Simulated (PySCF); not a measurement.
# C3H7O−: a tour of settings

Aim: see how C3H7O− (`CCC[O-]`) answers to the choice of functional, basis, grid and SCF options, and what happens with inputs that are wrong on purpose.

Computed with PySCF 2.14.0, with density-fitted response routines of our own, on a single molecule in the gas phase. Atoms are numbered from 0 throughout.

## 1. Starting geometry

11 atoms, charge -1, multiplicity 1; geometry from: GFN2-xTB.

Bonds of the start (Å): C0–C1 1.52, C1–C2 1.58, C2–O3 1.30, C0–H4 1.09, C0–H5 1.09, C0–H6 1.09, C1–H7 1.09, C1–H8 1.09, C2–H9 1.16, C2–H10 1.16.

## 2. Indirect couplings: B97-2/6-31G*

Job settings and geometry (Å):

```
{"job": {"kind": "j", "xc": "B97-2", "basis": "6-31G*", "grid": 3}, "charge": -1, "multiplicity": 1}
C     -1.298495    -0.013080    -0.035910
C      0.099774    -0.604605    -0.133611
C      1.246926     0.442044     0.158993
O      2.455990    -0.020143     0.083531
H     -1.412033     0.805696    -0.747119
H     -1.470063     0.386367     0.964165
H     -2.071104    -0.759718    -0.245042
H      0.264577    -1.010480    -1.135824
H      0.207758    -1.427381     0.578874
H      1.018560     1.317565    -0.566109
H      0.963534     0.886405     1.191810
```

Method: B97-2/6-31G* indirect spin-spin coupling, non-relativistic, gas phase.

The run is started by

```console
OMP_NUM_THREADS=1 python probes_run.py task.json out
```

One launch serves the whole session: the jobs run in the order shown.

Log:

```text
coarse grid: 8688 points
cycle   1  E = -193.4465095456  dE =  3.251e-01  |g| = 9.923e-01  |ddm| = 2.797e+00
cycle   2  E = -190.9122350976  dE =  2.534e+00  |g| = 2.822e+00  |ddm| = 1.900e+01
cycle   3  E = -193.6288231637  dE = -2.717e+00  |g| = 3.775e-01  |ddm| = 1.886e+01
cycle   4  E = -193.6618899503  dE = -3.307e-02  |g| = 1.931e-01  |ddm| = 8.063e-01
cycle   5  E = -193.6715313386  dE = -9.641e-03  |g| = 1.935e-02  |ddm| = 2.321e-01
cycle   6  E = -193.6716037541  dE = -7.242e-05  |g| = 1.085e-02  |ddm| = 3.740e-02
cycle   7  E = -193.6716318951  dE = -2.814e-05  |g| = 1.469e-03  |ddm| = 1.256e-02
cycle   8  E = -193.6716324180  dE = -5.230e-07  |g| = 4.142e-04  |ddm| = 2.501e-03
final grid: 125096 points
cycle   9  E = -193.6366321554  dE = -2.436e-05  |g| = 4.133e-03  |ddm| = 1.865e-02
cycle  10  E = -193.6366262781  dE =  5.877e-06  |g| = 6.830e-03  |ddm| = 1.305e-02
cycle  11  E = -193.6366358254  dE = -9.547e-06  |g| = 5.047e-04  |ddm| = 9.772e-03
cycle  12  E = -193.6366358824  dE = -5.697e-08  |g| = 1.046e-04  |ddm| = 8.150e-04
cycle  13  E = -193.6366358852  dE = -2.844e-09  |g| = 2.104e-05  |ddm| = 1.707e-04
cycle  14  E = -193.6366358853  dE = -1.068e-10  |g| = 6.770e-06  |ddm| = 3.953e-05
converged SCF energy = -193.6366358853

Indirect spin-spin couplings (Hz)
  i      j    bonds     total        FC       PSO       DSO        SD
  0 C    1 C    1     39.700    39.869    -0.334     0.165         -
  0 C    2 C    2      0.249     0.333    -0.099     0.016         -
  0 C    3 O    3     -0.339    -0.552     0.167     0.047         -
  0 C    4 H    1    128.424   126.674     1.074     0.676         -
  0 C    5 H    1    128.405   126.653     1.075     0.676         -
  0 C    6 H    1    122.824   120.850     1.312     0.662         -
  0 C    7 H    2     -0.758    -0.687     0.149    -0.221         -
  0 C    8 H    2     -0.762    -0.690     0.149    -0.221         -
  0 C    9 H    3      1.024     0.943     0.018     0.063         -
  0 C   10 H    3      0.985     0.905     0.018     0.062         -
  1 C    2 C    1     42.325    42.433    -0.333     0.224         -
  1 C    3 O    2     -7.457    -8.315     0.840     0.017         -
  1 C    4 H    2     -2.214    -2.251     0.220    -0.182         -
  1 C    5 H    2     -2.217    -2.254     0.219    -0.182         -
  1 C    6 H    2     -2.200    -2.151     0.176    -0.225         -
  1 C    7 H    1    134.827   133.084     0.837     0.905         -
  1 C    8 H    1    134.776   133.032     0.839     0.905         -
  1 C    9 H    2      7.200     7.215    -0.022     0.006         -
  1 C   10 H    2      7.215     7.231    -0.022     0.006         -
  2 C    3 O    1     17.752    12.816     5.030    -0.094         -
  2 C    4 H    3      1.906     1.903    -0.076     0.079         -
  2 C    5 H    3      1.878     1.875    -0.076     0.078         -
  2 C    6 H    3      8.511     8.671     0.207    -0.367         -
  2 C    7 H    2     -3.337    -3.349     0.032    -0.021         -
  2 C    8 H    2     -3.331    -3.342     0.032    -0.021         -
  2 C    9 H    1    117.380   116.028     0.231     1.122         -
  2 C   10 H    1    117.374   116.022     0.231     1.122         -
  3 O    4 H    4      0.305     0.087     0.061     0.158         -
  3 O    5 H    4      0.307     0.087     0.061     0.159         -
  3 O    6 H    4      0.242     0.024     0.030     0.189         -
  3 O    7 H    3     -0.214    -0.248    -0.013     0.047         -
  3 O    8 H    3     -0.204    -0.240    -0.012     0.048         -
  3 O    9 H    2     -6.114    -5.846    -0.490     0.222         -
  3 O   10 H    2     -6.114    -5.846    -0.491     0.222         -
  4 H    5 H    2    -12.855   -11.784     1.406    -2.477         -
  4 H    6 H    2    -11.809   -10.725     1.500    -2.583         -
  4 H    7 H    3      2.848     3.203     0.170    -0.525         -
  4 H    8 H    3     11.870    13.080     1.640    -2.851         -
  4 H    9 H    4      0.396    -0.132    -0.963     1.490         -
  4 H   10 H    4     -0.370    -0.183     0.132    -0.320         -
  5 H    6 H    2    -11.807   -10.724     1.500    -2.583         -
  5 H    7 H    3     11.877    13.088     1.640    -2.850         -
  5 H    8 H    3      2.885     3.239     0.166    -0.519         -
  5 H    9 H    4     -0.367    -0.180     0.130    -0.318         -
  5 H   10 H    4      0.395    -0.128    -0.957     1.480         -
  6 H    7 H    3      2.474     2.864     0.172    -0.562         -
  6 H    8 H    3      2.436     2.828     0.176    -0.568         -
  6 H    9 H    4     -1.006    -0.464     0.872    -1.415         -
  6 H   10 H    4     -1.011    -0.468     0.873    -1.416         -
  7 H    8 H    2    -11.852   -11.093     1.253    -2.013         -
  7 H    9 H    3      3.047     3.241     0.036    -0.229         -
  7 H   10 H    3      6.733     7.802     1.484    -2.553         -
  8 H    9 H    3      6.723     7.791     1.484    -2.552         -
  8 H   10 H    3      3.083     3.273     0.029    -0.219         -
  9 H   10 H    2     -4.885    -4.380     0.413    -0.918         -
```

It took 4.2 s on 1 thread of Intel Xeon Platinum 8488C, shared host.

This basis has no tight s functions, so the Fermi-contact terms are rough.

Couplings of 1 Hz or more over one to four bonds, nine at most for each number, with means over like pairs (isotopes 13C, 1H, 17O):

```csv
pair,bonds,J (Hz),Fermi contact (Hz),dihedral (°)
C1–H7,1,134.8,133.1,–
C0–H4,1,126.6,124.7,–
C2–H9,1,117.4,116.0,–
C1–C2,1,42.3,42.4,–
C0–C1,1,39.7,39.9,–
C2–O3,1,17.8,12.8,–
H4–H5,2,-12.2,-11.1,–
H7–H8,2,-11.9,-11.1,–
C1–O3,2,-7.5,-8.3,–
C1–H9,2,7.2,7.2,–
O3–H9,2,-6.1,-5.8,–
H9–H10,2,-4.9,-4.4,–
C2–H7,2,-3.3,-3.3,–
C1–H4,2,-2.2,-2.2,–
H7–H10,3,6.7,7.8,176
H4–H7,3,5.7,6.4,–
C2–H4,3,4.1,4.1,–
H7–H9,3,3.1,3.3,69
C0–H9,3,1.0,0.9,-53
```

Where two rows join the same classes of atoms, they are different kinds of pair (such as cis and trans), each a mean over its own pairs alone.

Means hide unlike values in this fixed geometry: H4–H7 from 2.4 to 11.9 Hz; C2–H4 from 1.9 to 8.5 Hz. They hold only if the pairs exchange fast.

The spin-dipole term was not solved, so all couplings lack that part.

The response was solved for the nuclei of C, H alone, so couplings that need other nuclei can be missing.

Quadrupole couplings from the field gradients of the same density:

```csv
atom,isotope,eQq/h (MHz),η
O3,17O,-9.454,0.06
```

## 3. NMR shieldings: HF/pcSseg-2

Same as in step 2 but for these lines:

```diff
@@ -1,2 +1,2 @@
-{"job": {"kind": "j", "xc": "B97-2", "basis": "6-31G*", "grid": 3}, "charge": -1, "multiplicity": 1}
+{"job": {"kind": "nmr", "xc": "HF", "basis": "pcSseg-2", "pop": false, "scf": {"max_cycle": 58}}, "charge": -2, "multiplicity": 1}
 C     -1.298495    -0.013080    -0.035910
```

Method: HF/pcSseg-2.

Log:

```text
RuntimeError: Electron number 35 and spin 0 are not consistent
Note mol.spin = 2S = Nalpha - Nbeta, not 2S+1
```

Run time: 0.02 s. Hardware: 1 thread of Intel Xeon Platinum 8488C, shared host.

**What went wrong.** Charge and multiplicity don't fit the number of electrons: an even count needs an odd multiplicity, and the reverse. Cure: mend the charge or the multiplicity.

## 4. Shielding tensors: B97-D/pcJ-1

Same as in step 3 but for these lines:

```diff
@@ -1,2 +1,2 @@
-{"job": {"kind": "nmr", "xc": "HF", "basis": "pcSseg-2", "pop": false, "scf": {"max_cycle": 58}}, "charge": -2, "multiplicity": 1}
+{"job": {"kind": "nmr", "xc": "B97-D", "basis": "pcJ-1", "pop": true, "scf": {"damp": 0.3}}, "charge": -1, "multiplicity": 1}
 C     -1.298495    -0.013080    -0.035910
```

Level: GIAO B97-D/pcJ-1 NMR shielding, non-relativistic, gas phase.

Log:

```text
damping 0.30 in the first 6 cycles
final grid: 82440 points
cycle   1  E = -193.3143261592  dE =  2.945e-01  |g| = 1.133e+00  |ddm| = 2.438e+00
cycle   2  E = -191.4411996957  dE =  1.873e+00  |g| = 2.591e+00  |ddm| = 1.163e+01
cycle   3  E = -191.1714899309  dE =  2.697e-01  |g| = 3.567e+00  |ddm| = 1.195e+01
cycle   4  E = -179.9618142998  dE =  1.121e+01  |g| = 4.304e+00  |ddm| = 2.244e+01
cycle   5  E = -144.0981712440  dE =  3.586e+01  |g| = 1.087e+01  |ddm| = 2.545e+01
cycle   6  E = -107.7412602539  dE =  3.636e+01  |g| = 1.543e+01  |ddm| = 1.799e+01
cycle   7  E = -50.0445711697  dE =  5.770e+01  |g| = 1.848e+01  |ddm| = 1.742e+01
cycle   8  E = -171.0509623293  dE = -1.210e+02  |g| = 6.490e+00  |ddm| = 2.937e+01
cycle   9  E = -161.6964058502  dE =  9.355e+00  |g| = 8.441e+00  |ddm| = 3.472e+01
cycle  10  E = -191.7561365537  dE = -3.006e+01  |g| = 2.885e+00  |ddm| = 2.389e+01
cycle  11  E = -186.2990388705  dE =  5.457e+00  |g| = 4.131e+00  |ddm| = 1.965e+01
cycle  12  E = -193.3153837692  dE = -7.016e+00  |g| = 1.176e+00  |ddm| = 1.987e+01
cycle  13  E = -193.3289626277  dE = -1.358e-02  |g| = 1.090e+00  |ddm| = 3.182e+00
cycle  14  E = -193.5973213496  dE = -2.684e-01  |g| = 1.461e-01  |ddm| = 1.677e+00
cycle  15  E = -193.6022495621  dE = -4.928e-03  |g| = 7.952e-02  |ddm| = 5.767e-01
cycle  16  E = -193.6037266515  dE = -1.477e-03  |g| = 1.813e-02  |ddm| = 9.101e-02
cycle  17  E = -193.6037960506  dE = -6.940e-05  |g| = 5.372e-03  |ddm| = 1.655e-02
cycle  18  E = -193.6038023402  dE = -6.290e-06  |g| = 1.617e-03  |ddm| = 7.654e-03
cycle  19  E = -193.6038030459  dE = -7.058e-07  |g| = 2.200e-04  |ddm| = 2.781e-03
cycle  20  E = -193.6038030569  dE = -1.097e-08  |g| = 3.855e-05  |ddm| = 2.652e-04
cycle  21  E = -193.6038030572  dE = -3.096e-10  |g| = 1.664e-05  |ddm| = 1.108e-04
converged SCF energy = -193.6038030572

GIAO shielding tensors (ppm)
atom      isotropic    diamagn.    paramagn.     s11        s22        s33       span
  0 C      173.337     247.239     -73.902    165.868    167.436    186.708     20.840
  1 C      134.995     245.058    -110.063    121.679    121.976    161.330     39.651
  2 C       83.249     233.664    -150.415     43.093     52.402    154.253    111.159
  3 O      158.897     397.445    -238.548      6.191    204.872    265.627    259.436
  4 H       30.553      30.323       0.230     26.638     29.155     35.866      9.229
  5 H       30.559      30.321       0.238     26.645     29.158     35.875      9.230
  6 H       31.319      30.273       1.046     27.171     29.554     37.231     10.059
  7 H       30.964      31.709      -0.745     27.951     31.374     33.567      5.615
  8 H       30.955      31.715      -0.760     27.951     31.358     33.557      5.607
  9 H       24.537      27.195      -2.658     19.789     24.785     29.037      9.248
 10 H       24.532      27.189      -2.657     19.792     24.783     29.021      9.229
```

Run time: 23 s. Hardware: 1 thread of Intel Xeon Platinum 8488C, shared host.

Shifts follow as δ = σ(reference) − σ, with reference shieldings (ppm) from runs at the same level and on the same kind of geometry: ¹H TMS 31.97, ¹³C TMS 182.3, ¹⁷O H2O 334.5. The references are single molecules in the gas phase, so shifts against H2O, NH3, PH3, H3PO4 or CFCl3 are not on the usual liquid scales and can be off by tens of ppm. Atoms listed in one row are averaged.

```csv
atoms,environment,σ (ppm),δ (ppm)
C2,sp3 CH2 bonded to O,83.2,99.0
C1,sp3 CH2,135.0,47.3
C0,methyl carbon,173.3,8.9
"H9, H10",hydrogen on an sp3 CH2 bonded to O,24.53,7.44
"H4, H5, H6",hydrogen on a methyl carbon,30.81,1.16
"H7, H8",hydrogen on an sp3 CH2,30.96,1.01
O3,oxygen bonded to C,158.9,175.6
```

Charges from the same density, by scheme (e):

```csv
atoms,Mulliken,IAO,Hirshfeld,ESP fit
C0,-0.43,-0.42,-0.13,-0.17
C1,-0.32,-0.29,-0.10,0.08
C2,0.10,0.06,-0.06,0.68
O3,-0.67,-0.81,-0.54,-0.90
```

Mayer bond orders: C0–C1 0.95, C1–C2 0.87, C2–O3 1.58.

(Continued in part 2 of 2.)
